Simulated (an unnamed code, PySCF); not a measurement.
Molecule: ammonia, NH3, net charge 0, singlet state. 
Structure (B3LYP-D3(BJ)/def2-TZVP (unnamed code) minimum search):
```xyz
4

N      0.0022    -0.0038     0.1116
H     -0.0020     0.9512    -0.2281
H      0.8095    -0.4644    -0.2929
H     -0.8232    -0.4600    -0.2599
```
Charge 0, spin multiplicity 1.

PBE beside other levels, property by property. Correlated levels leave the core frozen unless marked. UHF or UKS for open shells. No spin-orbit coupling. Non-relativistic. Basis-set limits of correlation are two-point, X^-3; Hartree-Fock from the larger set (for Q and 5 zeta extrapolated as (X+1)exp(-9√X)). Rows marked 298 K are enthalpies with B3LYP-D3(BJ) harmonic zero-point and thermal terms from PySCF. Enthalpies of formation rest on the atoms' values in the G2/97 table (older ones for B and Si), with no core term in the frozen-core levels. Anions need diffuse functions, of which def2-TZVPD holds fewer than the aug- sets and cc-pVQZ none, so the RPA deprotonation enthalpy is too high for want of them and doesn't show RPA's own accuracy. The coupled-cluster column (unnamed code) is a level with limits of its own: (a) CCSD(T)/CBS(aug-cc-pVTZ,aug-cc-pVQZ); (b) CCSD(T)/CBS(cc-pVTZ,cc-pVQZ); (c) CCSD(T)/CBS(cc-pVQZ,cc-pV5Z).

```json
[
 {"property": "H-N bond dissociation enthalpy, 298 K, to [NH2] (NH2) + H atom (kcal/mol)", "HSE06/def2-TZVPD (unnamed code)": "103.4", "B2PLYP-D3(BJ)/def2-TZVPD (unnamed code + dftd3)": "104.5", "RPA@PBE/cc-pVQZ (unnamed code)": "102.6", "coupled cluster": "107.2 (c)", "measured": "-"},
 {"property": "proton affinity at N, enthalpy at 298 K, to [NH4+] (kcal/mol)", "HSE06/def2-TZVPD (unnamed code)": "204.7", "B2PLYP-D3(BJ)/def2-TZVPD (unnamed code + dftd3)": "202.8", "RPA@PBE/cc-pVQZ (unnamed code)": "207.1", "coupled cluster": "204.2 (b)", "measured": "-"},
 {"property": "deprotonation enthalpy (H-N bond), 298 K, to [NH2-] + H+ (kcal/mol)", "HSE06/def2-TZVPD (unnamed code)": "408.8", "B2PLYP-D3(BJ)/def2-TZVPD (unnamed code + dftd3)": "405.3", "RPA@PBE/cc-pVQZ (unnamed code)": "420.4", "coupled cluster": "403.4 (a)", "measured": "-"},
 {"property": "enthalpy of formation at 298 K by atomisation (kcal/mol)", "HSE06/def2-TZVPD (unnamed code)": "-6.8", "B2PLYP-D3(BJ)/def2-TZVPD (unnamed code + dftd3)": "-7.0", "RPA@PBE/cc-pVQZ (unnamed code)": "-1.3", "coupled cluster": "-10.3 (c)", "measured": "-10.9"}
]
```

Measured values: Active Thermochemical Tables 1.112 (ions: stationary electron), as tabulated in the package chemicals; they hold spin-orbit effects, which all levels lack, and core correlation, which the frozen-core levels lack.

### Question
What does PBE/def2-TZVPD (unnamed code) give for each property, and on which side of the measured value, or else of coupled cluster, does it fall?

### Answer

- H-N bond dissociation enthalpy, 298 K, to [NH2] (NH2) + H atom: PBE lies 2.5 kcal/mol below coupled cluster; PBE gives 104.7 kcal/mol.
- proton affinity at N, enthalpy at 298 K, to [NH4+]: PBE lies 1.6 kcal/mol below coupled cluster; PBE gives 202.6 kcal/mol.
- deprotonation enthalpy (H-N bond), 298 K, to [NH2-] + H+: PBE lies 0.5 kcal/mol above coupled cluster; PBE gives 403.9 kcal/mol.
- enthalpy of formation at 298 K by atomisation: PBE lies 2.7 kcal/mol below the measured value; PBE gives -13.6 kcal/mol.
